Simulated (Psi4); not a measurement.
# CHF2O (SMILES O[C](F)F): UBOP/6-31G(d,p) (Cartesian functions)

Aim: the vertical ionisation energy of CHF2O at UBOP/6-31G** (Cartesian functions), from 2 runs. 

The calculation is run with Psi4 1.11.

2 further runs of the same task are left out: 2 set aside as unsound or not needed.

## (1) Starting point

CHF2O: 5 atoms, total charge 0, spin state doublet. SMILES: `O[C](F)F`. Geometry: relaxed at GFN2-xTB. This is one conformer, not always the lowest.

Bond lengths: O1–C2 1.317 Å, C2–F3 1.344 Å, C2–F4 1.345 Å, O1–H5 0.974 Å. Angles: O1–C2–F3 116.5°, O1–C2–F4 116.3°, F3–C2–F4 108.6°, C2–O1–H5 115.0°.

## (2) A single-point energy at UBOP/6-31G(d,p) (Cartesian functions)

The input, job.json:

```json
{
 "schema_name": "qcschema_input",
 "schema_version": 1,
 "molecule": {
  "schema_name": "qcschema_molecule",
  "schema_version": 2,
  "symbols": ["O", "C", "F", "F", "H"],
  "geometry": [-0.41522952, 1.68448297, -0.80551466, 0.21446502, -0.71531803, -0.62136085, 2.01499607, -1.28688459, 1.07682264, -1.70022439, -2.36731661, -0.35918024, -0.11402607, 2.68501736, 0.70923311],
  "molecular_charge": 0,
  "molecular_multiplicity": 2
 },
 "driver": "energy",
 "model": {
  "method": "bop",
  "basis": "6-31G**"
 },
 "keywords": {
  "reference": "uks",
  "scf_type": "direct"
 }
}
```

Launch:

```console
$ psi4 --qcschema job.json -n 1 --memory 1600MB
```

stdout:

```text
[...]
  Running in c1 symmetry.
[...]
  Nuclear repulsion =  124.745774096264256
[...]
  Multiplicity = 2
[...]
  Nalpha       = 17
  Nbeta        = 16
[...]
    Number of basis functions: 65
[...]
   @DF-UKS iter   1:  -313.33547280612487   -6.52660e-02   9.81201e-03 DIIS/ADIIS
[...]
   @UKS iter  12:  -313.47405222815212   -1.86185e-07   8.86248e-07 DIIS
[...]
   @S^2 Observed:                7.512650482E-01
[...]
    Orbital Energies [Eh]
    ---------------------
    Alpha Occupied:
       1A    -24.323658     2A    -24.314822     3A    -18.851012
       4A    -10.110907     5A     -1.159738     6A     -1.096580
       7A     -0.992030     8A     -0.614630     9A     -0.535679
      10A     -0.494470    11A     -0.452387    12A     -0.391505
      13A     -0.361817    14A     -0.344379    15A     -0.333070
      16A     -0.301066    17A     -0.156965
    Alpha Virtual:
      18A      0.038300    19A      0.140626    20A      0.169664
      21A      0.263912    22A      0.476013    23A      0.476714
      24A      0.480364    25A      0.519512    26A      0.694619
[...]
  @UKS Final Energy:  -313.47405222815212
   => Energetics <=
    Nuclear Repulsion Energy =            124.7457740962642561
    One-Electron Energy =                -681.7149954791708524
    Two-Electron Energy =                 278.7440549233185152
    DFT Exchange-Correlation Energy =     -35.2488857685639942
    Empirical Dispersion Energy =           0.0000000000000000
    VV10 Nonlocal Energy =                  0.0000000000000000
    Total Energy =                       -313.4740522281521180
[...]
 Multipole Moments:
 ------------------------------------------------------------------------------------
     Multipole            Electronic (a.u.)      Nuclear  (a.u.)        Total (a.u.)
 ------------------------------------------------------------------------------------
 L = 1.  Multiply by 2.5417464519 to convert [e a0] to [Debye]
 Dipole X            :          0.2760600           -0.2013508            0.0747091
 Dipole Y            :         -2.2143522            2.7997459            0.5853936
 Dipole Z            :          0.5248074           -0.0531484            0.4716591
 Magnitude           :                                                    0.7554664
[...]
```

The result, in JSON:

```text
{
 "driver": "energy",
 "model": {
  "method": "bop",
  "basis": "6-31G**"
 },
 "success": true,
 "return_result": -313.4740522281521,
 "properties": {
  "calcinfo_nbasis": 65,
  "calcinfo_nmo": 65,
  "calcinfo_nalpha": 17,
  "calcinfo_nbeta": 16,
  "calcinfo_natom": 5,
  "nuclear_repulsion_energy": 124.74577409626426,
  "return_energy": -313.4740522281521,
  "scf_one_electron_energy": -681.7149954791709,
  "scf_two_electron_energy": 278.7440549233185,
  "scf_xc_energy": -35.248885768563994,
  "scf_dipole_moment": [0.07470914074730767, 0.5853936434645712, 0.4716590773052477],
  "scf_total_energy": -313.4740522281521,
  "scf_iterations": 12
 }
}
```

Run time: 3.9 s. Hardware: 1 thread of AMD EPYC 9R45 (Zen 5), shared host; peak memory 0.4 GiB.

## (3) The singlet cation at the same level

The input, chf2o.xyz:

```xyz
5
CHF2O
O     -0.219730     0.891390    -0.426260
C      0.113490    -0.378530    -0.328810
F      1.066290    -0.680990     0.569830
F     -0.899720    -1.252730    -0.190070
H     -0.060340     1.420850     0.375310
```

The input, job.py:

```python
import psi4

psi4.set_memory('1600 MB')
psi4.set_num_threads(1)
psi4.set_output_file('chf2o.out', False)

with open('chf2o.xyz') as f:
    atoms = ''.join(f.readlines()[2:])
molecule = psi4.geometry('1 1\n' + atoms + '')

psi4.set_options(dict(reference='uks', scf_type='direct'))

result = psi4.energy("bop/6-31G**", molecule=molecule)
print(f'bop/6-31G** energy: {result:.10f} Eh')
```

Launch:

```console
$ python job.py
```

chf2o.out:

```text
[...]
  Running in c1 symmetry.
[...]
  Nuclear repulsion =  124.745774101078439
[...]
  Multiplicity = 1
[...]
  Nalpha       = 16
  Nbeta        = 16
[...]
    Number of basis functions: 65
[...]
   @DF-UKS iter   1:  -313.00107402927404    2.69133e-01   9.78428e-03 ADIIS/DIIS
[...]
   @UKS iter  12:  -313.14969720895249   -1.04926e-07   7.28435e-07 DIIS
[...]
   @S^2 Observed:               -3.552713679E-15
[...]
    Orbital Energies [Eh]
    ---------------------
    Alpha Occupied:
       1A    -24.671417     2A    -24.667885     3A    -19.191229
       4A    -10.524484     5A     -1.494370     6A     -1.429358
       7A     -1.321566     8A     -0.938345     9A     -0.861164
      10A     -0.823554    11A     -0.777038    12A     -0.709318
      13A     -0.683575    14A     -0.663578    15A     -0.649455
      16A     -0.619208
    Alpha Virtual:
      17A     -0.486875    18A     -0.215573    19A     -0.184963
      20A     -0.162924    21A     -0.062238    22A      0.178114
      23A      0.180616    24A      0.191704    25A      0.222540
[...]
  @UKS Final Energy:  -313.14969720895249
   => Energetics <=
    Nuclear Repulsion Energy =            124.7457741010784389
    One-Electron Energy =                -670.7426395063464497
    Two-Electron Energy =                 267.6114949611862812
    DFT Exchange-Correlation Energy =     -34.7643267648708374
    Empirical Dispersion Energy =           0.0000000000000000
    VV10 Nonlocal Energy =                  0.0000000000000000
    Total Energy =                       -313.1496972089524888
[...]
 Multipole Moments:
 ------------------------------------------------------------------------------------
     Multipole            Electronic (a.u.)      Nuclear  (a.u.)        Total (a.u.)
 ------------------------------------------------------------------------------------
 L = 1.  Multiply by 2.5417464519 to convert [e a0] to [Debye]
 Dipole X            :          0.3715716           -0.2013508            0.1702207
 Dipole Y            :         -1.9154226            2.7997459            0.8843233
 Dipole Z            :          0.1696537           -0.0531484            0.1165054
 Magnitude           :                                                    0.9080618
[...]
```

The script printed:

```text
bop/6-31G** energy: -313.1496972090 Eh
```

Run time: 3.6 s. Hardware: 1 thread of AMD EPYC 9R45 (Zen 5), shared host; peak memory 0.4 GiB.

## (4) What came out

Level: UBOP/6-31G** (Cartesian functions).

| quantity | value |
| --- | --- |
| doublet CHF2O: total energy | -313.47405 Eh |
| doublet CHF2O: dipole moment | 1.92 D |
| doublet CHF2O: HOMO energy (highest over α and β) | -4.27 eV |
| doublet CHF2O: LUMO energy (lowest over α and β) | -2.25 eV |
| doublet CHF2O: ⟨S²⟩ | 0.751 |
| singlet cation: total energy | -313.14970 Eh |
| singlet cation: HOMO energy | -16.85 eV |
| singlet cation: LUMO energy | -13.25 eV |
| singlet cation: HOMO–LUMO gap | 3.60 eV |
| vertical ionisation energy (to the singlet cation) | 8.826 eV |

**Reading.** Removing an electron at fixed nuclei costs 8.83 eV (852 kJ/mol). Only the singlet of the ionised species was computed; a triplet could lie lower.
